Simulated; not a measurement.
**CH5NSi: rigid scan of one bond length in Python**

How does the energy of CH5NSi change as one bond is stretched? The task is a rigid scan of one bond length, for CH5NSi. SMILES: C1N[SiH2]1.

Program: an electronic-structure code, driven from Python. Level of theory: r2SCAN/6-31G*. These are calculated values, not measurements.

### 1 Starting point

Bond lengths: C1–N2 1.420 Å, C1–Si3 1.756 Å, N2–Si3 1.684 Å, C1–H4 1.040 Å, C1–H5 1.111 Å, N2–H6 1.035 Å, Si3–H7 1.538 Å, Si3–H8 1.449 Å. Angles (14 of 15 angles, heavy atoms first): C1–N2–Si3 68.3°, N2–C1–Si3 63.0°, C1–Si3–N2 48.7°, C1–N2–H6 112.1°, Si3–N2–H6 110.0°, N2–C1–H4 117.2°, N2–C1–H5 118.8°, Si3–C1–H4 117.5°, Si3–C1–H5 120.3°, C1–Si3–H7 119.1°, C1–Si3–H8 122.9°, N2–Si3–H7 103.5°, N2–Si3–H8 106.9°, H4–C1–H5 112.0°.

The script holds or builds the structure itself.

### 2 The code

Contents of run_scan.py:

```python
'''Potential curve of CH5NSi along one bond.'''

import dft as az
import numpy as np

geometry_ang = [
    ('C', [-0.6555, 0.327, -0.5947]),
    ('N', [-0.2868, 0.4919, 0.7671]),
    ('Si', [0.5064, -0.8146, 0.061]),
    ('H', [-1.6154, -0.0224, -0.7887]),
    ('H', [-0.3348, 1.0926, -1.3327]),
    ('H', [0.3731, 1.2786, 0.8986]),
    ('H', [1.9899, -0.4149, 0.1288]),
    ('H', [0.1153, -1.9954, 0.8047]),
]
ch5nsi = az.Crystal.molecule()
for symbol, xyz in geometry_ang:
    ch5nsi = ch5nsi.atom(symbol, xyz)

symbols = [site.symbol for site in ch5nsi.cartesian_sites]
start = np.array([site.position_ang for site in ch5nsi.cartesian_sites])
axis = (start[6] - start[2]) / np.linalg.norm(start[6] - start[2])
moving = [6]
lengths, energies = [1.31, 1.41, 1.54, 1.69, 1.92, 2.31, 2.77, 3.38], []
for length in lengths:
    xyz = start.copy()
    xyz[moving] += (length - np.linalg.norm(start[6] - start[2])) * axis
    point = az.Crystal.molecule()
    for symbol, place in zip(symbols, xyz):
        point = point.atom(symbol, place.tolist())
    job = (
        point.calculation()
        .basis(gaussian='6-31G*')  # the orbital basis, by name
        .functional('r2SCAN')
    )
    r = job.run().report
    energies.append(r['free_energy_ev'])
    print(f'r = {length:6.3f} A  E = {energies[-1]:.5f} eV  <S^2> = {abs(r["mean_field"]["state"]["spin_squared"]):.3f}')

print('energy above the lowest point (eV):', [round(e - min(energies), 3) for e in energies])
```

### 3 What the engine is handed

The package turns the script's settings into the engine's input (first run):

```yaml
crystal:
  periodic: [false, false, false]
  atoms:
    - { symbol: C, position_ang: [-0.6555, 0.327, -0.5947] }
    - { symbol: "N", position_ang: [-0.2868, 0.4919, 0.7671] }
    - { symbol: Si, position_ang: [0.5064, -0.8146, 0.061] }
    - { symbol: H, position_ang: [-1.6154, -0.0224, -0.7887] }
    - { symbol: H, position_ang: [-0.3348, 1.0926, -1.3327] }
    - { symbol: H, position_ang: [0.3731, 1.2786, 0.8986] }
    - { symbol: H, position_ang: [1.7700634178942545, -0.4741306584884843, 0.11875286803722983] }
    - { symbol: H, position_ang: [0.1153, -1.9954, 0.8047] }
basis:
  gaussian:
    orbitals: "6-31G*"
hamiltonian:
  xc: r2scan
```

### 4 The run

Launch:

```sh
python run_scan.py
```

Log:

```text
r =  1.310 A  E = -10480.86296 eV  <S^2> = 0.000
r =  1.410 A  E = -10481.17517 eV  <S^2> = 0.000
r =  1.540 A  E = -10481.20924 eV  <S^2> = 0.000
r =  1.690 A  E = -10480.95087 eV  <S^2> = 0.000
r =  1.920 A  E = -10480.28835 eV  <S^2> = 0.000
r =  2.310 A  E = -10479.06104 eV  <S^2> = 0.000
r =  2.770 A  E = -10477.86389 eV  <S^2> = 0.000
r =  3.380 A  E = -10476.79404 eV  <S^2> = 0.000
energy above the lowest point (eV): [0.346, 0.034, 0.0, 0.258, 0.921, 2.148, 3.345, 4.415]
```

Wall time 24 s (1 thread of Arm Neoverse V1, shared host); peak memory 0.18 GiB.

### 5 What changed from run to run

The engine's inputs for some of the other runs:

Run 3, against run 1:

```diff
@@ -10 +10 @@
-    - { symbol: H, position_ang: [1.7700634178942545, -0.4741306584884843, 0.11875286803722983] }
+    - { symbol: H, position_ang: [1.9919279874482076, -0.41435359852844716, 0.12889268456285033] }
```

Run 5, against run 1:

```diff
@@ -10 +10 @@
-    - { symbol: H, position_ang: [1.7700634178942545, -0.4741306584884843, 0.11875286803722983] }
+    - { symbol: H, position_ang: [2.3584868414938693, -0.3155914994640381, 0.1456454249095277] }
```

Run 8, against run 1:

```diff
@@ -10 +10 @@
-    - { symbol: H, position_ang: [1.7700634178942545, -0.4741306584884843, 0.11875286803722983] }
+    - { symbol: H, position_ang: [3.766844543879832, 0.06386288115184963, 0.21001121676781437] }
```

### 6 Run by run

From the records of these 8 runs:

```
run  distance (Å)  energy from run 3 (eV)  SCF cycles  CPU time (s)
  1          1.31                  0.3463          15           2.5
  2          1.41                  0.0341          15           2.4
  3          1.54                  0.0000          15           2.4
  4          1.69                  0.2584          17           2.6
  5          1.92                  0.9209          17           2.6
  6          2.31                  2.1482          19           2.7
  7          2.77                  3.3454          18           2.5
  8          3.38                  4.4152          31           5.3
```

### 7 What came out

| quantity | value |
| --- | --- |
| runs compared | 8 |
| range of energy | 4.415 eV |
| lowest point, distance (Å) | 1.54 |

In words: The lowest point, at 1.54, lies inside the range. The ends stand 0.346 and 4.42 eV above it. The rest of the molecule is held rigid at a force-field or estimated start geometry, and the basis set is modest; single-reference methods fail as a bond breaks. The orbitals are restricted, so S² is zero by construction. 
